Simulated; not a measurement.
Input file for the program: R-RI-MP2/def2-TZVPPD on H2O (SMILES O) with ghost functions, monomers drawn apart or pushed together. Files ending in .json are basis or fitting sets from the Basis Set Exchange.

Input:
```yaml
crystal:
  periodic: [false, false, false]
  atoms:
    - {symbol: O, position_ang: [0.17399976, 0.00795397, 2.97443950]}
    - {symbol: H, position_ang: [-0.60762680, 0.57147132, 2.97636924]}
    - {symbol: H, position_ang: [0.92316172, 0.61387377, 2.98504326]}
basis:
  gaussian:
    orbitals: def2-TZVPPD.json
    fitting: {mean_field: def2-universal-JKFIT, correlation: def2-TZVPPD-RIFIT.json}
    ghost_atoms:
      - {symbol: C, position_ang: [0.22529050, -1.31212054, 0.07419019]}
      - {symbol: Te, position_ang: [0.16601861, 0.84194480, 0.09775563]}
      - {symbol: C, position_ang: [0.17101836, 1.03980969, -2.05468361]}
      - {symbol: H, position_ang: [1.13179005, -1.64569210, -0.42379263]}
      - {symbol: H, position_ang: [0.22860427, -1.61950785, 1.11655451]}
      - {symbol: H, position_ang: [-0.65659520, -1.69481641, -0.43258099]}
      - {symbol: H, position_ang: [1.07943997, 0.60091944, -2.45896897]}
      - {symbol: H, position_ang: [0.14297253, 2.10269378, -2.28492568]}
      - {symbol: H, position_ang: [-0.70800100, 0.55187579, -2.46765398]}
magnetization: {spin_polarized: false}
correlation: {method: mp2, electrons: outside_noble_gas}
scf: {lower_state_search: off}
```

The head of its log:

```
WARN dft: RAYON_NUM_THREADS=1 ignored (pool sized by the plan → 1); use --threads N
Functional definition: HF
these checks for a lower state are left out or cut short: stability, starts, cluster_reference, orbital_swaps, neighbouring_geometries, increment
integrals: 0.35 GiB planned
589 factors; integrals over basis functions are off by at most 9.5e-1 eV
mean field: 0.58 GiB planned
mean field evaluation 1: about -2067.9979 eV, gradient 3.3e1 eV
mean field evaluation 2: about -2069.0995 eV, gradient 2.2e1 eV
mean field evaluation 4: about -2069.7908 eV, gradient 3.3e-1 eV
mean field -2069.79134076 eV, -76.0634288180 hartree, gradient 1.0e-6 eV, S^2 0.000000; 0 other end points of the search recorded, 0 dependent functions left out
1 core orbitals not correlated
788 factors; their error is unknown
reference -2069.79134076 eV, -76.0634288180 hartree; 4, 4 occupied and 304, 304 virtual orbitals, 788 factors
```

Problem. What total energy does the run end on?

Solution. -76.3276 hartree.
